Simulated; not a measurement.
Worked example: the interaction energy

The pair of CO2 (SMILES O=C=O, atoms 1–3) and OCS (SMILES O=C=S, atoms 4–6), both closed shells, in one local arrangement (a lower one may exist), relaxed at PBE0-D4/def2-TZVP:

```xyz
6
angstrom
O 0.0262 -1.1489 -2.3605
C 0.0987 -0.1003 -1.8794
O 0.1718 0.9529 -1.4044
O -0.1518 -0.9371 1.1185
C -0.1043 -0.0087 1.8019
S -0.0405 1.2422 2.7240
```

Both fragments are computed in the basis of the whole pair.

Computed with an electronic-structure code (basis: def2-TZVPPD and def2-QZVPPD); correlated methods freeze the cores.

Energies in eV:

| quantity | pair | first fragment | second fragment |
| --- | --- | --- | --- |
| Hartree–Fock, triple zeta (X = 3) | -18995.13778 | -5108.05491 | -13887.07806 |
| Hartree–Fock, quadruple zeta (X = 4) | -18995.75690 | -5108.26155 | -13887.49014 |
| MP2 correlation, X = 3 | -31.25004 | -16.33458 | -14.86907 |
| MP2 correlation, X = 4 | -33.52560 | -17.52111 | -15.95452 |
| CCSD(T) correlation, X = 3 | -32.72377 | -16.86781 | -15.80992 |

**Question.** Work out the interaction energy at the basis limit: extrapolate Hartree–Fock as E(X) = E∞ + A exp(−7.88 √X) and the MP2 correlation as E(X) = E∞ + B X^−2.97 (the exponents that Neese and Valeev fitted for def2-TZVPP and QZVPP, reused here for the diffuse sets), then add CCSD(T) − MP2 in triple zeta.

**Answer.** Each step is linear, so take the differences first (pair − first fragment − second fragment): Hartree–Fock -0.00481 (X = 3) and -0.00521 (X = 4); MP2 correlation -0.04639 and -0.04997; CCSD(T) correlation -0.04604.
Two points give E∞ = E(4) + w [E(4) − E(3)], with w = 1/(exp(7.88 (2 − √3)) − 1) = 0.1377 for Hartree–Fock and w = 1/((4/3)^2.97 − 1) = 0.7407 for the correlation.
Hartree–Fock: -0.00521 + 0.1377 × (-0.00040) = -0.0053 eV.
MP2 correlation: -0.04997 + 0.7407 × (-0.00358) = -0.0526 eV.
CCSD(T) − MP2: -0.04604 − (-0.04639) = 0.0004 eV.
Sum: -0.0053 + (-0.0526) + 0.0004 = -0.0575 eV, or -1.33 kcal/mol. Plain CCSD(T) in triple zeta gives -0.0508 eV, so the larger basis shifts the result by -0.0067 eV.

No T1 diagnostic of these runs exceeds 0.021.

For scale, one of the runs: CCSD(T)/def2-TZVPPD, 245 basis functions, launched by `dft run in.yaml --threads 4 --pin off --events-out ev --progress --plain --max-ram 9574MiB`. The run took 2.2 min on 4 CPU threads of an Intel Xeon Platinum 8259CL (shared host), with 5.2 GiB of host memory at its peak.
